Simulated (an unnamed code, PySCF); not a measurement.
Noncovalent pair: HF (SMILES F) (first 2 atoms) with HF (SMILES F); geometry from B3LYP-D3(BJ)/def2-TZVP, rigid monomers moved along the line of their centres of mass till H2···F3 is 1.63 Å.
(charge 0, multiplicity 1):
```xyz
4

F     -0.08442     0.71660    -0.14916
H     -0.04781     0.55089     0.76704
F      0.32388    -0.01172     2.24589
H      0.99876    -0.64849     2.24321
```

Quantity: the interaction energy.

Monomers are frozen at their geometry in the pair; levels with a basis set take the counterpoise correction.

Correlated levels freeze the cores. CBS: X⁻³ extrapolation of the correlation energy, Hartree–Fock from the larger set.

Codes used: the unnamed code with Gaussian orbitals; PySCF for the dispersion terms.

Costs are ratios of core time to PBE/def2-TZVPPD (roughly 1.8 s), for whole runs (searches for the state included, and forces where a run took them) on one shared machine, so rough; each difference counts from -172.5 meV (CCSD(T)/CBS(aug-cc-pVTZ, aug-cc-pVQZ), a level with limits of its own).

A star marks coupled-cluster runs past 200 virtual orbitals, where the program's memory plan changes under this machine's limit, so their costs aren't comparable with smaller runs.

| level | basis functions | cost | difference (meV) |
|---|---|---|---|
| PBE/def2-TZVPPD | 114 | ×1 | 1.1 |
| PBE-D3(BJ)/def2-TZVPPD | 114 | ×1 | -9.9 |
| PBE0/def2-TZVPPD | 114 | ×1 | -7.2 |
| B3LYP/def2-TZVPPD | 114 | ×1 | 10.8 |
| B3LYP-D3(BJ)/def2-TZVPPD | 114 | ×1 | -6.7 |
| r2SCAN/def2-TZVPPD | 114 | ×2 | -22.9 |
| r2SCAN-D3(BJ)/def2-TZVPPD | 114 | ×2 | -25.9 |
| CCSD(T)/aug-cc-pVDZ | 64 | ×2 | 50.8 |
| wB97M-V/def2-TZVPPD | 114 | ×3 | 0.8 |
| wB97X-V/def2-TZVPPD | 114 | ×3 | 1.6 |
| CCSD(T)/aug-cc-pVTZ | 138 | ×20 | 21.1 |
| CCSD(T)/aug-cc-pVQZ | 252 | ×100* | 7.2 |

With a budget of 10 times the cost of PBE/def2-TZVPPD, the closest level: wB97M-V/def2-TZVPPD, at 0.8 meV; next is PBE/def2-TZVPPD at 1.1 meV.

What the step from CCSD(T)/aug-cc-pVDZ to CCSD(T)/aug-cc-pVTZ costs and buys: 64 to 138 functions, cost ×8 (rough); the difference goes from 50.8 to 21.1 meV.
